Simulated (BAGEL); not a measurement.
# C5H10 (cyclopentane): HF/STO-3G (density fitting with cc-pvqz-jkfit)

What is the energy change on altering one bond length of C5H10 (cyclopentane) at HF/STO-3G (density fitting with cc-pvqz-jkfit)? 

The results are computed with BAGEL 1.2.2.

2 further runs of the same task are left out: 1 that didn't finish, 1 set aside as unsound or not needed.

**1. The molecule**

C5H10 has 15 atoms, charge 0, and is taken as a singlet. SMILES: `C1CCCC1`. The shape is that of a PBE0-D4/def2-TZVP optimisation. This is one conformer, not always the lowest.

Bond lengths: C1–C2 1.523 Å, C2–C3 1.528 Å, C3–C4 1.543 Å, C1–C5 1.528 Å, C4–C5 1.543 Å, C1–H6 1.092 Å, C1–H7 1.096 Å, C2–H8 1.096 Å, C2–H9 1.092 Å, C3–H10 1.094 Å, C3–H11 1.092 Å, C4–H12 1.092 Å, C4–H13 1.092 Å, C5–H14 1.092 Å, C5–H15 1.094 Å. Some angles: C1–C2–C3 103.1°, C2–C1–C5 103.1°, C2–C3–C4 105.2°, C3–C4–C5 105.9°, C1–C5–C4 105.1°, C1–C2–H8 109.5°, C1–C2–H9 113.6°, C3–C2–H8 110.2°, C3–C2–H9 113.0°, C2–C1–H6 113.6°.

**2. A single-point energy at HF/STO-3G (density fitting with cc-pvqz-jkfit)**

Input file job.json:

```json
{ "bagel": [

{
  "title": "molecule",
  "basis": "sto-3g",
  "df_basis": "cc-pvqz-jkfit",
  "angstrom": true,
  "geometry": [
    { "atom": "C", "xyz": [      -0.794590,       0.948170,       0.314450 ] },
    { "atom": "C", "xyz": [      -0.271830,      -0.143960,       1.238930 ] },
    { "atom": "C", "xyz": [       0.988900,      -0.629360,       0.524780 ] },
    { "atom": "C", "xyz": [       0.674440,      -0.503780,      -0.980570 ] },
    { "atom": "C", "xyz": [      -0.612780,       0.340830,      -1.075540 ] },
    { "atom": "H", "xyz": [      -1.826570,       1.239710,       0.522360 ] },
    { "atom": "H", "xyz": [      -0.173440,       1.844960,       0.419210 ] },
    { "atom": "H", "xyz": [      -1.007220,      -0.954150,       1.300160 ] },
    { "atom": "H", "xyz": [      -0.080320,       0.200470,       2.257690 ] },
    { "atom": "H", "xyz": [       1.827570,       0.022090,       0.787630 ] },
    { "atom": "H", "xyz": [       1.274390,      -1.643240,       0.812310 ] },
    { "atom": "H", "xyz": [       0.532290,      -1.483420,      -1.441640 ] },
    { "atom": "H", "xyz": [       1.501870,      -0.028800,      -1.511900 ] },
    { "atom": "H", "xyz": [      -0.565460,       1.093910,      -1.864690 ] },
    { "atom": "H", "xyz": [      -1.467270,      -0.303400,      -1.303200 ] }
  ]
},

{
  "title": "hf"
},

{
  "title": "print",
  "file": "orbitals.molden",
  "orbitals": true
}

]}
```

Started as:

```sh
$ BAGEL_NUM_THREADS=1 BAGEL job.json > job.out
```

Standard output:

```text
* using 1 threads per process

  ===============================================================
  ===============================================================

  *** Geometry ***

  { "atom" : "C", "xyz" : [     -1.501557,      1.791782,      0.594224 ] },
  { "atom" : "C", "xyz" : [     -0.513684,     -0.272045,      2.341238 ] },
  { "atom" : "C", "xyz" : [      1.868750,     -1.189318,      0.991690 ] },
  { "atom" : "C", "xyz" : [      1.274507,     -0.952006,     -1.853009 ] },
  { "atom" : "C", "xyz" : [     -1.157986,      0.644075,     -2.032476 ] },
  { "atom" : "H", "xyz" : [     -3.451717,      2.342712,      0.987117 ] },
  { "atom" : "H", "xyz" : [     -0.327754,      3.486469,      0.792192 ] },
  { "atom" : "H", "xyz" : [     -1.903370,     -1.803082,      2.456946 ] },
  { "atom" : "H", "xyz" : [     -0.151783,      0.378833,      4.266416 ] },
  { "atom" : "H", "xyz" : [      3.453607,      0.041744,      1.488405 ] },
  { "atom" : "H", "xyz" : [      2.408248,     -3.105274,      1.535043 ] },
  { "atom" : "H", "xyz" : [      1.005882,     -2.803258,     -2.724305 ] },
  { "atom" : "H", "xyz" : [      2.838123,     -0.054424,     -2.857077 ] },
  { "atom" : "H", "xyz" : [     -1.068565,      2.067190,     -3.523753 ] },
  { "atom" : "H", "xyz" : [     -2.772738,     -0.573343,     -2.462691 ] },

  Number of auxiliary basis functions:     1040

  Since a DF basis is specified, we compute 2- and 3-index integrals:
    o Being stored without compression. Storage requirement is 0.010 GB

  Number of basis functions:       35
  Number of electrons      :       40

    * METHOD: MOLECULE                             0.94

  *** RHF ***

  === Nuclear Repulsion ===
   188.3676439413

      * DIIS with orbital gradients will be used.

  === RHF iteration (sto-3g) ===
      0       -192.85948547          0.00713465           0.05
      1       -192.88954539          0.00184038           0.05
      2       -192.89147121          0.00029360           0.05
      3       -192.89151199          0.00001254           0.05
      4       -192.89151207          0.00000086           0.05
      5       -192.89151207          0.00000010           0.05
      6       -192.89151207          0.00000002           0.05
      7       -192.89151207          0.00000001           0.05
    * SCF iteration converged.

    * Permanent dipole moment:
           (   -0.000843,     0.000601,     0.001149) a.u.

    * METHOD: HF                                   0.49

    * METHOD: PRINT                                0.00

  ===============================================================
```

Wall time 1.6 s (1 thread of Intel Xeon 6975P-C (Granite Rapids), shared host); peak memory 0.11 GiB.

**3. The distorted shape, same level**

Input file hf.json:

```json
{ "bagel": [

{
  "title": "molecule",
  "basis": "sto-3g",
  "df_basis": "cc-pvqz-jkfit",
  "angstrom": "true",
  "geometry": [
    { "atom": "C", "xyz": [      -0.947800,       0.672623,      -0.500567 ] },
    { "atom": "C", "xyz": [      -0.425040,      -0.419507,       0.423913 ] },
    { "atom": "C", "xyz": [       0.835690,      -0.904907,      -0.290237 ] },
    { "atom": "C", "xyz": [       0.521230,      -0.779327,      -1.795587 ] },
    { "atom": "C", "xyz": [      -0.765990,       0.065283,      -1.890557 ] },
    { "atom": "H", "xyz": [      -1.979780,       0.964163,      -0.292657 ] },
    { "atom": "H", "xyz": [      -0.326650,       1.569413,      -0.395807 ] },
    { "atom": "H", "xyz": [      -1.160430,      -1.229697,       0.485143 ] },
    { "atom": "H", "xyz": [      -0.080320,       0.200470,       2.257690 ] },
    { "atom": "H", "xyz": [       1.674360,      -0.253457,      -0.027387 ] },
    { "atom": "H", "xyz": [       1.121180,      -1.918787,      -0.002707 ] },
    { "atom": "H", "xyz": [       0.379080,      -1.758967,      -2.256657 ] },
    { "atom": "H", "xyz": [       1.348660,      -0.304347,      -2.326917 ] },
    { "atom": "H", "xyz": [      -0.718670,       0.818363,      -2.679707 ] },
    { "atom": "H", "xyz": [      -1.620480,      -0.578947,      -2.118217 ] }
  ]
},

{ "title": "hf" },

{ "title": "print", "file": "orbitals.molden", "orbitals": "true" }

]}
```

Started as:

```sh
$ BAGEL_NUM_THREADS=1 BAGEL hf.json > hf.out
```

Standard output:

```text
* using 1 threads per process

  ===============================================================
  ===============================================================

  *** Geometry ***

  { "atom" : "C", "xyz" : [     -1.791082,      1.271073,     -0.945935 ] },
  { "atom" : "C", "xyz" : [     -0.803209,     -0.792753,      0.801079 ] },
  { "atom" : "C", "xyz" : [      1.579225,     -1.710026,     -0.548468 ] },
  { "atom" : "C", "xyz" : [      0.984982,     -1.472715,     -3.393168 ] },
  { "atom" : "C", "xyz" : [     -1.447511,      0.123367,     -3.572635 ] },
  { "atom" : "H", "xyz" : [     -3.741242,      1.822004,     -0.553042 ] },
  { "atom" : "H", "xyz" : [     -0.617279,      2.965761,     -0.747967 ] },
  { "atom" : "H", "xyz" : [     -2.192895,     -2.323791,      0.916787 ] },
  { "atom" : "H", "xyz" : [     -0.151783,      0.378833,      4.266416 ] },
  { "atom" : "H", "xyz" : [      3.164082,     -0.478964,     -0.051754 ] },
  { "atom" : "H", "xyz" : [      2.118723,     -3.625982,     -0.005115 ] },
  { "atom" : "H", "xyz" : [      0.716357,     -3.323966,     -4.264464 ] },
  { "atom" : "H", "xyz" : [      2.548598,     -0.575132,     -4.397236 ] },
  { "atom" : "H", "xyz" : [     -1.358089,      1.546482,     -5.063912 ] },
  { "atom" : "H", "xyz" : [     -3.062263,     -1.094051,     -4.002850 ] },

  Number of auxiliary basis functions:     1040

  Since a DF basis is specified, we compute 2- and 3-index integrals:
    o Being stored without compression. Storage requirement is 0.010 GB

  Number of basis functions:       35
  Number of electrons      :       40

    * METHOD: MOLECULE                             0.94

  *** RHF ***

  === Nuclear Repulsion ===
   185.6697812513

      * DIIS with orbital gradients will be used.

  === RHF iteration (sto-3g) ===
      0       -192.60901809          0.01099998           0.05
      1       -192.66343165          0.00511928           0.04
      2       -192.67253404          0.00127458           0.04
      3       -192.67330941          0.00017394           0.04
      4       -192.67332080          0.00002889           0.04
      5       -192.67332122          0.00000557           0.05
      6       -192.67332124          0.00000154           0.04
      7       -192.67332124          0.00000034           0.04
      8       -192.67332124          0.00000007           0.04
      9       -192.67332124          0.00000002           0.04
     10       -192.67332124          0.00000001           0.04
    * SCF iteration converged.

    * Permanent dipole moment:
           (    0.023973,     0.072839,     0.348824) a.u.

    * METHOD: HF                                   0.60

    * METHOD: PRINT                                0.00

  ===============================================================
```

Wall time 1.7 s (1 thread of Intel Xeon 6975P-C (Granite Rapids), shared host); peak memory 0.11 GiB.

**4. What came out**

At HF/STO-3G (density fitting with cc-pvqz-jkfit):

| quantity | value |
| --- | --- |
| first shape: total energy | -192.89151 Eh |
| first shape: dipole moment | 0.00 D |
| first shape: HOMO energy | -11.31 eV |
| first shape: LUMO energy | 15.24 eV |
| first shape: HOMO–LUMO gap | 26.55 eV |
| distorted shape: total energy | -192.67332 Eh |
| distorted shape: dipole moment | 0.91 D |
| distorted shape: HOMO energy | -7.53 eV |
| distorted shape: LUMO energy | 6.01 eV |
| distorted shape: HOMO–LUMO gap | 13.54 eV |
| energy change with the C2–H9 bond stretched from 1.092 to 1.966 Å | 5.937 eV |

With the C2–H9 bond stretched from 1.092 to 1.966 Å the energy rises by 5.94 eV (573 kJ/mol). The first shape isn't relaxed at this level, so the change isn't measured from a minimum. A restricted reference can't describe the breaking bond well at this length. The minimal basis adds a large error of its own.
